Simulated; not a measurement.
Final energies of formaldehyde in kcal/mol relative to the state "singlet", each level at its own relaxed geometry (unnamed code in def2-TZVP; correlated levels with the program's default frozen cores; open shells unrestricted; singlets unrestricted at PBE, unrestricted at r2SCAN, unrestricted at B3LYP (VWN5), unrestricted at PBE0, unrestricted at CCSD(T)). Multiplicity 5 is not shown (unconverged, doubtful, dissociated or too high). These are local relaxations, not a global search.

The multiplicity alone is fixed; the levels may sit in different spatial states of the open shells.

CCSD(T) started from a stationary point reached with PBE0/def2-TZVP, and so inherits that basin.

The structure taken as zero, at frozen-core CCSD(T)/def2-TZVP:

```xyz
4

C     -0.0106     0.0020     0.0001
O      1.1781    -0.2209    -0.0088
H     -0.7570    -0.8138    -0.0082
H     -0.4106     1.0327     0.0170
```
Charge 0, spin multiplicity 1.

```csv
state,ends at CCSD(T) as,PBE,r2SCAN,B3LYP (VWN5),PBE0,CCSD(T)
singlet,bonds of the start (C2v),0.0,0.0,0.0,0.0,0.0
triplet,bonds of the start (Cs),67.6,62.8,67.6,66.0,73.3
```
